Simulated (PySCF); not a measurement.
Donors bound to Ga(CH3)3. Isolated molecules, 0 K electronic values unless said otherwise. One relaxed conformer stands for each flexible species; it need not be the lowest. Strings in code marks are SMILES.

All values below come from M06-2X/def2-TZVP // PBE0-D3(BJ)/def2-SVP (PySCF 2.14.0). Delta-SCF ions had no search for a lower state. Excitations are Tamm–Dancoff values on a coarser integration grid. The basis has no diffuse functions, so Rydberg states are missing or too high.

```json
[
 {"species": "free base H2O (`O`)", "vertical ionisation energy (Delta-SCF) (eV)": "12.71", "S1 oscillator strength": "–", "S1 excitation (TDA) (eV)": "–", "S1–T1 gap (TDA) (eV)": "–", "HOMO (eV)": "-10.86"},
 {"species": "free base O(CH3)2 (`COC`)", "vertical ionisation energy (Delta-SCF) (eV)": "?", "S1 oscillator strength": "?", "S1 excitation (TDA) (eV)": "7.90", "S1–T1 gap (TDA) (eV)": "0.28", "HOMO (eV)": "-9.03"},
 {"species": "adduct with NCH", "vertical ionisation energy (Delta-SCF) (eV)": "?", "S1 oscillator strength": "0.000", "S1 excitation (TDA) (eV)": "5.75", "S1–T1 gap (TDA) (eV)": "–", "HOMO (eV)": "-7.88"},
 {"species": "free base CH3CN", "vertical ionisation energy (Delta-SCF) (eV)": "12.36", "S1 oscillator strength": "?", "S1 excitation (TDA) (eV)": "7.20", "S1–T1 gap (TDA) (eV)": "0.62", "HOMO (eV)": "-10.82"},
 {"species": "adduct with S(CH3)2 ([Ga(CH3)3(S(CH3)2)])", "vertical ionisation energy (Delta-SCF) (eV)": "8.90", "S1 oscillator strength": "0.000", "S1 excitation (TDA) (eV)": "6.00", "S1–T1 gap (TDA) (eV)": "0.38", "HOMO (eV)": "?"},
 {"species": "free base S(CH3)2 (`CSC`)", "vertical ionisation energy (Delta-SCF) (eV)": "8.74", "S1 oscillator strength": "0.000", "S1 excitation (TDA) (eV)": "?", "S1–T1 gap (TDA) (eV)": "0.40", "HOMO (eV)": "-7.45"}
]
```

Question: Fill in the missing entries.

Answer: 
- free base O(CH3)2 (`COC`), vertical ionisation energy (Delta-SCF) (eV): 10.16
- free base O(CH3)2 (`COC`), S1 oscillator strength: 0.051
- adduct with NCH, vertical ionisation energy (Delta-SCF) (eV): 8.84
- free base CH3CN, S1 oscillator strength: 0.000
- adduct with S(CH3)2 ([Ga(CH3)3(S(CH3)2)]), HOMO (eV): -8.04
- free base S(CH3)2 (`CSC`), S1 excitation (TDA) (eV): 5.44
